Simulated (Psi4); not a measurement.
# C3H5Cl (SMILES C=CCCl) at B2PLYP/def2-SVP (density fitting for correlation)

Aim: the vertical singlet–triplet gap of C3H5Cl at B2PLYP/def2-SVP (density fitting for correlation), from 2 runs. 

Program for the calculation: Psi4 1.11.

### 1 Starting point

The species is C3H5Cl (9 atoms), meant as a singlet with charge 0. As SMILES, `C=CCCl`. Geometry: relaxed at PBE0-D4/def2-TZVP. This is one conformer, not always the lowest.

Bond lengths: C1–C2 1.325 Å, C2–C3 1.483 Å, C3–Cl4 1.795 Å, C1–H5 1.083 Å, C1–H6 1.085 Å, C2–H7 1.087 Å, C3–H8 1.089 Å, C3–H9 1.090 Å. Some angles: C1–C2–C3 123.4°, C2–C3–Cl4 111.0°, C1–C2–H7 120.5°, C3–C2–H7 116.1°, C2–C1–H5 121.5°, C2–C1–H6 121.4°, C2–C3–H8 111.7°, C2–C3–H9 111.8°, Cl4–C3–H8 107.1°, Cl4–C3–H9 105.6°.

### 2 A single-point energy at B2PLYP/def2-SVP (density fitting for correlation)

File job.py:

```python
import psi4

psi4.set_memory('2200 MB')
psi4.set_num_threads(1)
psi4.set_output_file('run.log', False)

m = psi4.geometry("""
0 1
C     -0.295350     1.315190    -0.447700
C      0.370210     0.171280    -0.388240
C      0.080190    -0.891510     0.604460
Cl    -0.392790    -2.419870    -0.209260
H     -0.044240     2.079040    -1.173800
H     -1.115830     1.528620     0.230150
H      1.180420    -0.031190    -1.083310
H     -0.740340    -0.613990     1.264520
H      0.957740    -1.137570     1.203200
symmetry c1
no_reorient
no_com
""")

psi4.set_options({
    'puream': True,
    'e_convergence': 1e-09,
    'd_convergence': 1e-08,
    'scf_type': 'pk',
    'dft_radial_points': 99,
    'dft_spherical_points': 590,
    'num_frozen_docc': 8,
})

result = psi4.energy("b2plyp/def2-SVP")
print(f'b2plyp/def2-SVP energy: {result:.10f} Eh')
```

The run is started by

```
$ python job.py
```

run.log:

```text
[...]
  Running in c1 symmetry.
[...]
  Nuclear repulsion =  144.034804861349699
[...]
  Multiplicity = 1
[...]
  Nalpha       = 20
  Nbeta        = 20
[...]
    Number of basis functions: 85
[...]
   @RKS iter   1:  -576.67195803687139   -3.62162e-01   5.48888e-03 DIIS/ADIIS
[...]
   @RKS iter  11:  -576.80119033006326   -1.45519e-11   7.12342e-09 DIIS
[...]
    Orbital Energies [Eh]
    ---------------------
    Doubly Occupied:
       1A   -102.858440     2A    -10.684809     3A    -10.641668
       4A    -10.635023     5A     -9.892445     6A     -7.539075
       7A     -7.531676     8A     -7.531503     9A     -0.973135
      10A     -0.888262    11A     -0.766314    12A     -0.654084
      13A     -0.565665    14A     -0.526055    15A     -0.499795
      16A     -0.459969    17A     -0.435708    18A     -0.352998
      19A     -0.345864    20A     -0.320776
[...]
  @RKS Final Energy:  -576.80119033006326
   => Energetics <=
    Nuclear Repulsion Energy =            144.0348048613496985
    One-Electron Energy =               -1077.6325630322362485
    Two-Electron Energy =                 378.9281946916244692
    DFT Exchange-Correlation Energy =     -22.1316268508011156
    Empirical Dispersion Energy =           0.0000000000000000
    VV10 Nonlocal Energy =                  0.0000000000000000
    Total Energy =                       -576.8011903300631502
[...]
 Multipole Moments:
 ------------------------------------------------------------------------------------
     Multipole            Electronic (a.u.)      Nuclear  (a.u.)        Total (a.u.)
 ------------------------------------------------------------------------------------
 L = 1.  Multiply by 2.5417464519 to convert [e a0] to [Debye]
 Dipole X            :         10.6141659          -10.4112193            0.2029466
 Dipole Y            :         68.2046525          -67.5447077            0.6599448
 Dipole Z            :          8.8267901           -8.5142366            0.3125534
 Magnitude           :                                                    0.7578945
[...]
```

Standard output:

```text
b2plyp/def2-SVP energy: -576.9801746386 Eh
```

It took 9 s on 1 thread of AMD EPYC 9R45 (Zen 5), shared host; peak memory 1.4 GiB.

### 3 The triplet at the same level

File c3h5cl.xyz:

```xyz
9
C3H5Cl
C     -0.295350     1.315190    -0.447700
C      0.370210     0.171280    -0.388240
C      0.080190    -0.891510     0.604460
Cl    -0.392790    -2.419870    -0.209260
H     -0.044240     2.079040    -1.173800
H     -1.115830     1.528620     0.230150
H      1.180420    -0.031190    -1.083310
H     -0.740340    -0.613990     1.264520
H      0.957740    -1.137570     1.203200
```

File run_ase.py:

```python
import numpy as np
from ase.calculators.psi4 import Psi4
from ase.io import read

atoms = read('c3h5cl.xyz')
calc = Psi4(atoms=atoms, method='b2plyp', basis='def2-SVP', memory='2200MB', num_threads=1, charge=0, multiplicity=3, label='psi4-calc', reference='uks')
calc.psi4.set_options({'puream': True, 'e_convergence': 1e-09, 'd_convergence': 1e-08, 'scf_type': 'pk', 'dft_radial_points': 99, 'dft_spherical_points': 590, 'num_frozen_docc': 8, 'maxiter': 100})
atoms.calc = calc

print(f'energy: {atoms.get_potential_energy():.6f} eV')
```

The run is started by

```
$ python run_ase.py
```

psi4-calc.dat:

```text
[...]
  Running in c1 symmetry.
[...]
  Nuclear repulsion =  144.034804861349699
[...]
  Multiplicity = 3
[...]
  Nalpha       = 21
  Nbeta        = 19
[...]
    Number of basis functions: 85
[...]
   @UKS iter   1:  -576.16326777949382    1.46528e-01   8.99504e-03 ADIIS/DIIS
[...]
   @UKS iter  15:  -576.65009929791302   -1.81899e-12   5.41595e-09 DIIS
[...]
   @S^2 Observed:                2.011091785E+00
[...]
    Orbital Energies [Eh]
    ---------------------
    Alpha Occupied:
       1A   -102.854441     2A    -10.681483     3A    -10.636851
       4A    -10.633557     5A     -9.888777     6A     -7.536467
       7A     -7.527900     8A     -7.527545     9A     -0.981259
      10A     -0.918102    11A     -0.776450    12A     -0.668485
      13A     -0.573934    14A     -0.532419    15A     -0.513263
      16A     -0.469729    17A     -0.437369    18A     -0.411031
      19A     -0.348148    20A     -0.344587    21A     -0.170994
    Alpha Virtual:
      22A      0.104627    23A      0.129603    24A      0.143060
      25A      0.152587    26A      0.183358    27A      0.199790
[...]
  @UKS Final Energy:  -576.65009929791302
   => Energetics <=
    Nuclear Repulsion Energy =            144.0348048613496985
    One-Electron Energy =               -1077.4819936810763465
    Two-Electron Energy =                 378.9579809397736767
    DFT Exchange-Correlation Energy =     -22.1608914179601193
    Empirical Dispersion Energy =           0.0000000000000000
    VV10 Nonlocal Energy =                  0.0000000000000000
    Total Energy =                       -576.6500992979131297
[...]
 Multipole Moments:
 ------------------------------------------------------------------------------------
     Multipole            Electronic (a.u.)      Nuclear  (a.u.)        Total (a.u.)
 ------------------------------------------------------------------------------------
 L = 1.  Multiply by 2.5417464519 to convert [e a0] to [Debye]
 Dipole X            :         -0.9376727            1.1598562            0.2221835
 Dipole Y            :         -6.9808782            7.6797477            0.6988695
 Dipole Z            :         -0.7936945            1.0837024            0.2900079
 Magnitude           :                                                    0.7885992
[...]
```

Standard output:

```text
energy: -15695.903141 eV
```

Wall time 20 s (1 thread of AMD EPYC 9R45 (Zen 5), shared host); peak memory 1.4 GiB.

### 4 Results

Level: B2PLYP/def2-SVP (density fitting for correlation), 8 core orbitals frozen.

| quantity | value |
| --- | --- |
| singlet: total energy | -576.98017 Eh |
| singlet: HOMO energy (SCF part's orbitals) | -8.73 eV |
| singlet: LUMO energy (SCF part's orbitals) | 1.43 eV |
| singlet: HOMO–LUMO gap (SCF part's orbitals) | 10.16 eV |
| triplet: total energy | -576.81381 Eh |
| triplet: HOMO energy (SCF part's orbitals) (highest over α and β) | -4.65 eV |
| triplet: LUMO energy (SCF part's orbitals) (lowest over α and β) | -2.50 eV |
| triplet: ⟨S²⟩ | 2.011 |
| vertical energy of the triplet above the singlet | 4.527 eV |

At this shape the triplet lies 4.53 eV (437 kJ/mol) above the singlet.
